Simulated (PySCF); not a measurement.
CN, charge -1, multiplicity 1. Atoms are numbered in the order given.

```xyz
2

C      0.0000     0.0000    -0.6300
N      0.0000     0.0000     0.5400
```
Charge -1, spin multiplicity 1.

Geometry: B3LYP-D3(BJ)/def2-TZVPD.

The numbers are results of B3LYP/def2-TZVPD run with PySCF, not measurements.

ESP charges are fitted to the potential on shells at 1.4 to 2.0 van der Waals radii. Atomic charges (e):

```csv
atom,meta-Löwdin,ESP fit,IAO
C1,-0.50,-0.56,___
N2,-0.50,-0.44,___
```

Problem. Complete the blanks. (An estimate is asked for; the answer gives what the named calculation found.)

Solution. 
- C1, IAO: -0.48
- N2, IAO: -0.52
